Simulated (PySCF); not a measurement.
A species of formula C4H9NO has this rotational fingerprint, computed with PBE0-D3(BJ)/def2-SVP geometry optimisation, gas phase (PySCF):

- Rotational constants: A = 4944, B = 3431, C = 2107 MHz
- Dipole components: |μa| = 2.14 D, |μb| = 2.98 D, |μc| = 0.00 D
- Inertial defect: -9.61 u·Å²
- κ: -0.07

Question: Which candidate fits, each taken in the one conformer that was computed?
A. `[CH3:1][C:2](=[O:3])[N:4]([CH3:5])[CH3:6]` with C1–C2–N4–C5 1°
B. `[CH3:1][CH:2]([CH3:3])[C:4]([NH2:5])=[O:6]` with C1–C2–C4–N5 80°, C2–C4–N5–H -177° and 3°
C. `[CH3:1][CH2:2][NH:3][C:4]([CH3:5])=[O:6]` with C1–C2–N3–C4 99°, C2–N3–C4–C5 -175° (N-ethylacetamide)

Answer: A. It is CC(=O)N(C)C, an asymmetric top. The candidates at the same level (rigid rotor, commonest isotopes):

```
     SMILES  A (MHz)  B (MHz)  C (MHz)  μa (D)  μb (D)  μc (D)  Δ (u·Å²)  point group                        rotor
CC(C)C(N)=O     4885     2998     2280    0.07    3.18    1.77    -50.42           C1               asymmetric top
CC(=O)N(C)C     4944     3431     2107    2.14    2.98    0.00     -9.61      near Cs               asymmetric top
  CCNC(C)=O     7396     2100     1873    0.91    3.49    0.10    -39.08           C1  near-prolate asymmetric top
```

`CC(C)C(N)=O` has B 13 % too low; `CCNC(C)=O` has A 50 % too high. No structure here is proved a minimum.

Time and hardware: 3 timed runs behind this (PBE0-D3(BJ)/def2-SVP geometry optimisation; inputs of 15 atoms) took 33 to 56 s of wall time each, on one thread of Intel Xeon at 2.3 GHz (where recorded). Some hosts were shared with other jobs, which can slow a run.
